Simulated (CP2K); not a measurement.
# C3H6OS (SMILES C=CS(C)=O): DFTB2, part 2 of 2

CP2K 2026.2.

**3. The distorted shape at the same level**

Contents of calc.inp:

```
&GLOBAL
    PROJECT calc
    RUN_TYPE ENERGY_FORCE
    PRINT_LEVEL MEDIUM
&END

&FORCE_EVAL
    METHOD QUICKSTEP
    &DFT
        CHARGE 0
        MULTIPLICITY 1
        &QS
            METHOD DFTB
            EPS_DEFAULT 1.0E-10
            &DFTB
                SELF_CONSISTENT T
                &PARAMETER
                    PARAM_FILE_PATH DFTB/scc
                    PARAM_FILE_NAME scc_parameter
                    UFF_FORCE_FIELD uff_table
                &END
            &END
        &END
        &POISSON
            PERIODIC NONE
            POISSON_SOLVER ANALYTIC
        &END
        &SCF
            SCF_GUESS ATOMIC
            EPS_SCF 1.0E-07
            MAX_SCF 30
            &OT ON
                MINIMIZER DIIS
                PRECONDITIONER FULL_SINGLE_INVERSE
            &END
            &OUTER_SCF
                EPS_SCF 1.0E-07
                MAX_SCF 10
            &END
        &END
        &PRINT
            &MOMENTS
                PERIODIC F
                REFERENCE COM
                MAX_MOMENT 1
            &END
            &MO_CUBES
                NLUMO 3
                NHOMO -1
                WRITE_CUBE F
            &END
            &HIRSHFELD OFF
            &END
        &END
    &END
    &SUBSYS
        &CELL
            ABC [angstrom] 18.7 19.6 21
            PERIODIC NONE
        &END
        &COORD
            C     -0.855625    -0.183267     1.845989
            C     -0.056985    -0.759507     0.975579
            S      1.199660     0.349890    -0.120090
            C      0.266630     0.038740    -1.694130
            O      0.932530     1.740210     0.243480
            H     -0.836475     0.892253     1.940399
            H     -1.545485    -0.723407     2.472539
            H      0.020915    -1.820007     0.803269
            H      0.766810     0.588500    -2.484480
            H      0.287260    -1.023860    -1.904980
            H     -0.750510     0.396120    -1.579510
        &END
        &TOPOLOGY
            &CENTER_COORDINATES
            &END
        &END
    &END
    &PRINT
        &FORCES ON
        &END
    &END
&END
```

Run with:

```sh
$ OMP_NUM_THREADS=1 cp2k.psmp calc.inp > calc.out
```

What it wrote:

```text
CP2K| version string:                                       CP2K version 2026.2
 CP2K| Input file name                                                  calc.inp

 GLOBAL| Basis set file name                                           BASIS_SET
 GLOBAL| Potential file name                                           POTENTIAL
 GLOBAL| Coordinate file name                                      __STD_INPUT__
 GLOBAL| Method name                                                        CP2K
 GLOBAL| Project name                                                       calc
 GLOBAL| Run type                                                   ENERGY_FORCE
 GLOBAL| FFT library                                                       FFTW3
 GLOBAL| Diagonalization library                                       ScaLAPACK
 GLOBAL| Global print level                                               MEDIUM
 GLOBAL| Total number of message passing processes                             1
 GLOBAL| Number of threads for this process                                    1
 GLOBAL| CPU model name                                 Intel(R) Xeon(R) 6975P-C

 CELL| Volume [angstrom^3]:                                          7696.920000
 CELL| Vector a [angstrom]:      18.700     0.000     0.000   |a| =    18.700000
 CELL| Vector b [angstrom]:       0.000    19.600     0.000   |b| =    19.600000
 CELL| Vector c [angstrom]:       0.000     0.000    21.000   |c| =    21.000000
 CELL| Angle (b,c), alpha [degree]:                                    90.000000
 CELL| Angle (a,c), beta  [degree]:                                    90.000000
 CELL| Angle (a,b), gamma [degree]:                                    90.000000
 CELL| Numerically orthorhombic:                                             YES
 CELL| Periodicity                                                          NONE

 GENERATE|  Preliminary Number of Bonds generated:                             0
 GENERATE|  Achieved consistency in connectivity generation.

 ATOMIC KIND INFORMATION

  1. Atomic kind: C                                     Number of atoms:       3

     AE Potential information for                                         Carbon
       Gaussian exponent of the core charge distribution:               3.373250
       Electronic configuration (s p d ...):                       4   2   0   0

  2. Atomic kind: S                                     Number of atoms:       1

     AE Potential information for                                         Sulfur
       Gaussian exponent of the core charge distribution:               1.922338
       Electronic configuration (s p d ...):                       6  10   0   0

  3. Atomic kind: O                                     Number of atoms:       1

     AE Potential information for                                         Oxygen
       Gaussian exponent of the core charge distribution:               3.753049
       Electronic configuration (s p d ...):                       4   4   0   0

  4. Atomic kind: H                                     Number of atoms:       6

     AE Potential information for                                       Hydrogen
       Gaussian exponent of the core charge distribution:              12.500000
       Electronic configuration (s p d ...):                       1   0   0   0

 MOLECULE KIND INFORMATION

 All atoms are their own molecule, skipping detailed information

 TOTAL NUMBERS AND MAXIMUM NUMBERS

  Total number of            - Atomic kinds:                                   4
                             - Atoms:                                         11
                             - Shell sets:                                     0
                             - Shells:                                        17
                             - Primitive Cartesian functions:                  0
                             - Cartesian basis functions:                     32
                             - Spherical basis functions:                     31

  Maximum angular momentum of the orbital basis functions:                     2

  LRI_AUX Basis:
  Total number of            - Shell sets:                                     0
                             - Shells:                                        17
                             - Primitive Cartesian functions:                  0
                             - Cartesian basis functions:                     32
                             - Spherical basis functions:                     31
                               Maximum angular momentum                        2

  RI_HXC Basis:
  Total number of            - Shell sets:                                     0
                             - Shells:                                        17
                             - Primitive Cartesian functions:                  0
                             - Cartesian basis functions:                     32
                             - Spherical basis functions:                     31
                               Maximum angular momentum                        2

  AUX_FIT ADMM-Basis:
  Total number of            - Shell sets:                                     0
                             - Shells:                                        17
                             - Primitive Cartesian functions:                  0
                             - Cartesian basis functions:                     32
                             - Spherical basis functions:                     31
                               Maximum angular momentum                        2

  Nuclear Basis:
  Total number of            - Quantum atomic kinds:                           0
                             - Quantum atoms:                                  0
                             - Shell sets:                                     0
                             - Shells:                                        17
                             - Primitive Cartesian functions:                  0
                             - Cartesian basis functions:                     32
                             - Spherical basis functions:                     31
                               Maximum angular momentum                        2

 MODULE QUICKSTEP: ATOMIC COORDINATES IN ANGSTROM

   Atom Kind Element         X             Y             Z       Z(eff)     Mass
      1    1 C     6      8.667288      9.656632     12.351959   4.0000  12.0107
      2    1 C     6      9.465927      9.080392     11.481549   4.0000  12.0107
      3    2 S    16     10.722572     10.189789     10.385881   6.0000  32.0650
[... 7 lines of this table left out ...]
     11    4 H     1      8.772403     10.236019      8.926460   1.0000   1.0079

 SCF PARAMETERS         Density guess:                                    ATOMIC
                        --------------------------------------------------------
                        max_scf:                                              30
                        max_scf_history:                                       0
                        max_diis:                                              4
                        --------------------------------------------------------
                        eps_scf:                                        1.00E-07
                        eps_scf_history:                                0.00E+00
                        eps_diis:                                       0.00E+00
                        eps_eigval:                                     1.00E-05
                        --------------------------------------------------------
                        level_shift [a.u.]:                             0.000000
                        --------------------------------------------------------
                        Outer loop SCF in use
                        No variables optimised in outer loop
                        eps_scf                                         1.00E-07
                        max_scf                                               10
                        No outer loop optimization
                        step_size                                       5.00E-01

 PW_GRID| Information for grid number                                          1
 PW_GRID| Cutoff [a.u.]                                                      1.0
 PW_GRID| spherical cutoff:                                                   NO
 PW_GRID|   Bounds   1             -7       7                Points:          15
 PW_GRID|   Bounds   2             -9       8                Points:          18
 PW_GRID|   Bounds   3             -9       8                Points:          18
 PW_GRID| Volume element (a.u.^3)   10.69         Volume (a.u.^3)     51941.3914
 PW_GRID| Grid span                                                    FULLSPACE

 POISSON| Solver                                                        ANALYTIC
 POISSON| Periodicity                                                       NONE

 Extrapolation method: initial_guess

 Number of electrons:                                                         30
 Number of occupied orbitals:                                                 15
 Number of molecular orbitals:                                                15

 Number of orbital functions:                                                 31
 Number of independent orbital functions:                                     31

 SCF WAVEFUNCTION OPTIMIZATION

  ----------------------------------- OT ---------------------------------------
  Minimizer      : DIIS                : direct inversion
                                         in the iterative subspace
                                         using   7 DIIS vectors
                                         safer DIIS on
  Preconditioner : FULL_SINGLE_INVERSE : inversion of
                                         H + eS - 2*(Sc)(c^T*H*c+const)(Sc)^T
  Precond_solver : DEFAULT
  stepsize       :    0.08000000                  energy_gap     :    0.08000000
  eps_taylor     :   0.10000E-15                  max_taylor     :             4
  ----------------------------------- OT ---------------------------------------

  Step     Update method      Time    Convergence         Total energy    Change
  ------------------------------------------------------------------------------
     1 OT DIIS     0.80E-01    0.0     0.18932719       -10.6732003954 -1.07E+01
     2 OT DIIS     0.80E-01    0.0     0.16480287       -11.6406748549 -9.67E-01
     3 OT DIIS     0.80E-01    0.0     0.12889570       -12.1842980631 -5.44E-01
[... 26 lines of this table left out ...]
    30 OT DIIS     0.80E-01    0.0     0.00000425       -13.1524414692 -4.05E-09

  Leaving inner SCF loop after reaching    30 steps.

  Core Hamiltonian energy:                                    -13.48732249338982
  Repulsive potential energy:                                   0.32480295734842
  Electronic energy:                                            0.01007806682697
  Dispersion energy:                                            0.00000000000000

  Total energy:                                               -13.15244146921442

  outer SCF iter =    1 RMS gradient =   0.42E-05 energy =        -13.1524414692

  ----------------------------------- OT ---------------------------------------
  Minimizer      : DIIS                : direct inversion
                                         in the iterative subspace
                                         using   7 DIIS vectors
                                         safer DIIS on
  Preconditioner : FULL_SINGLE_INVERSE : inversion of
                                         H + eS - 2*(Sc)(c^T*H*c+const)(Sc)^T
  Precond_solver : DEFAULT
  stepsize       :    0.08000000                  energy_gap     :    0.08000000
  eps_taylor     :   0.10000E-15                  max_taylor     :             4
  ----------------------------------- OT ---------------------------------------

  Step     Update method      Time    Convergence         Total energy    Change
  ------------------------------------------------------------------------------
     1 OT DIIS     0.80E-01    0.0     0.00000643       -13.1524414708 -1.61E-09
     2 OT DIIS     0.80E-01    0.0     0.00000422       -13.1524414721 -1.26E-09
     3 OT DIIS     0.80E-01    0.0     0.00000114       -13.1524414731 -9.92E-10
     4 OT DIIS     0.80E-01    0.0     0.00000056       -13.1524414731 -6.74E-11
     5 OT DIIS     0.80E-01    0.0     0.00000022       -13.1524414732 -1.79E-11
     6 OT DIIS     0.80E-01    0.0     0.00000007       -13.1524414732 -3.06E-12

  *** SCF run converged in     6 steps ***

  Core Hamiltonian energy:                                    -13.48732268913109
  Repulsive potential energy:                                   0.32480295734842
  Electronic energy:                                            0.01007825861700
  Dispersion energy:                                            0.00000000000000

  Total energy:                                               -13.15244147316566

  outer SCF iter =    2 RMS gradient =   0.69E-07 energy =        -13.1524414732
  outer SCF loop converged in   2 iterations or   36 steps

 MULLIKEN POPULATION ANALYSIS

  # Atom   Element   Kind        Atomic population                    Net charge
       1                1                 4.148510                     -0.148510
       2                1                 4.121783                     -0.121783
       4                1                 4.208890                     -0.208890
[... 7 lines of this table left out ...]
      11                4                 0.908712                      0.091288
 # Total charge                          30.000000                     -0.000000

 TB_DIPOLE| Dipole type                                             non-periodic
 TB_DIPOLE| Ref. Point [Bohr]      18.90874680      19.15023533      20.12231329
 TB_DIPOLE| Moment [a.u.]          -0.21924696      -0.61585930      -0.22485669
 TB_DIPOLE| Moment [Debye]         -0.55727012      -1.56535806      -0.57152865
 TB_DIPOLE| Derivative [a.u.]       0.00000000       0.00000000       0.00000000

 *** WARNING in qs_scf_post_tb.F:608 :: Printing of MO cube files not ***
 *** implemented for TB methods.                                      ***

 ENERGY| Total FORCE_EVAL ( QS ) energy [hartree]            -13.152441473165929

 FORCES| Atomic forces [hartree/bohr]
 FORCES|   Atom     x               y               z               |f|
 FORCES|      1 -5.42988500E-04  1.12075418E-02  2.01422170E-03   1.14000403E-02
 FORCES|      2  3.73784185E-02  1.45610931E-02 -3.27028024E-02   5.17556266E-02
 FORCES|      3 -3.00024006E-02 -3.39292327E-02  1.33909260E-02   4.72297975E-02
[... 8 lines of this table left out ...]
 FORCES| Sum    -5.20417043E-18 -1.14491749E-16 -3.46944695E-17
 FORCES| Total atomic force                                       1.19746191E-16

 MEMORY| Estimated peak process memory [MiB]                                 188

 -------------------------------------------------------------------------------
 ----                             MULTIGRID INFO                            ----
 -------------------------------------------------------------------------------
 total grid count     :             0              cutoff [a.u.]            1.00

 -------------------------------------------------------------------------------
 -                                                                             -
 -                                T I M I N G                                  -
 -                                                                             -
 -------------------------------------------------------------------------------
 SUBROUTINE                       CALLS  ASD         SELF TIME        TOTAL TIME
                                MAXIMUM       AVERAGE  MAXIMUM  AVERAGE  MAXIMUM
 CP2K                                 1  1.0    0.004    0.004    0.287    0.287
 qs_forces                            1  2.0    0.000    0.000    0.253    0.253
 qs_energies                          1  3.0    0.000    0.000    0.252    0.252
 scf_env_do_scf                       1  4.0    0.000    0.000    0.248    0.248
 scf_env_do_scf_inner_loop           36  5.0    0.002    0.002    0.228    0.228
 qs_scf_new_mos                      36  6.0    0.000    0.000    0.211    0.211
 qs_scf_loop_do_ot                   36  7.0    0.000    0.000    0.211    0.211
 ot_scf_mini                         36  8.0    0.000    0.000    0.201    0.201
 dbcsr_multiply_generic             759 11.0    0.010    0.010    0.178    0.178
 ot_mini                             36  9.0    0.000    0.000    0.121    0.121
 qs_ot_get_derivative                36 10.0    0.000    0.000    0.102    0.102
 make_m2s                          1518 12.0    0.006    0.006    0.089    0.089
 qs_ot_get_derivative_diag           29 11.0    0.000    0.000    0.069    0.069
 make_images                       1518 13.0    0.013    0.013    0.056    0.056
 qs_ot_get_p                         38  8.9    0.000    0.000    0.055    0.055
 -------------------------------------------------------------------------------

 -------------------------------------------------------------------------------
```

Wall time 1.2 s (1 thread of Intel Xeon 6975P-C (Granite Rapids), shared host); peak memory 0.19 GiB.

**4. Outcome**

The summary covers parts 1 to 2.

At DFTB2:

| quantity | value |
| --- | --- |
| first shape: total energy | -13.15971 Eh |
| first shape: dipole moment (from atomic charges alone) | 1.84 D |
| first shape: largest force on an atom | 1.846 eV/Å |
| distorted shape: total energy | -13.15244 Eh |
| distorted shape: dipole moment (from atomic charges alone) | 1.76 D |
| distorted shape: largest force on an atom | 2.661 eV/Å |
| energy change with the C2–S3 bond stretched from 1.821 to 2.003 Å | 0.198 eV |

**Reading.** With the C2–S3 bond stretched from 1.821 to 2.003 Å the energy rises by 0.20 eV (19.1 kJ/mol). The first shape isn't relaxed at this level, so the change isn't measured from a minimum. The largest force (first shape) is 1.85 eV/Å: the shape isn't a stationary point for this species at this level. The dipole (first shape) comes from point charges on the atoms alone, without atomic dipoles, so it is partial. The dipole (distorted shape) comes from point charges on the atoms alone, without atomic dipoles, so it is partial.
